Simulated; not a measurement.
We consider bcc Nb, described by HSE06 (plane waves, PAW).

An unreconstructed slab of the (100) face, with its geometry taken from r²SCAN and not relaxed again under HSE06 (forces of up to 0.27 eV/Å remain), has 8 atoms, two equal faces of 10.920 Å² each and an energy of -36430.6966 eV. A bulk cell of 2 atoms with the same orientation and in-plane k mesh has -9108.4664 eV. Energies are extrapolated to zero smearing.

Numerical settings: plane-wave cutoff 500 eV, 8×8×1 k mesh (along the axes of the cell as run), Fermi–Dirac smearing 0.1 eV, scalar-relativistic PAW data made under PBE.

Worked out: γ = (E_slab − N E_bulk per atom)/2A = [-36430.6966 − 8 × (-9108.4664/2)]/(2 × 10.920) = 0.1451 eV/Å². With 16.022 J/m² per eV/Å² this is 2.32 J/m², or 1.58 eV per surface cell and face.

Note: exact exchange on metals is sensitive to the k mesh and can open a false gap; the run warned that its exchange threshold was loose for the stress.
